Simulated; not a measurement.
Diamond, treated with HSE06 (plane waves, PAW).

A relaxed, unreconstructed slab of the (100) face has 16 atoms, two equal faces of 6.285 Å² each and an energy of -4006.4742 eV. A bulk cell of 4 atoms with the same orientation and in-plane k mesh has -1003.5454 eV. Energies are extrapolated to zero smearing. The slab was run without spin polarisation, and its 1×1 cell keeps the surface atoms from pairing into dimers. The real clean face does so (2×1 reconstruction) and has a lower energy than this ideal one.

Numerical settings: plane-wave cutoff 500 eV, 8×8×1 k mesh (along the axes of the cell as run), gaussian smearing 0.02 eV, scalar-relativistic PAW data made under PBE.

Worked out: γ = (E_slab − N E_bulk per atom)/2A = [-4006.4742 − 16 × (-1003.5454/4)]/(2 × 6.285) = 0.6132 eV/Å². With 16.022 J/m² per eV/Å² this is 9.82 J/m², or 3.85 eV per surface cell and face.

Note: the run warned that its SCF threshold was loose for the stress; the run warned that its exchange threshold was loose for the stress.
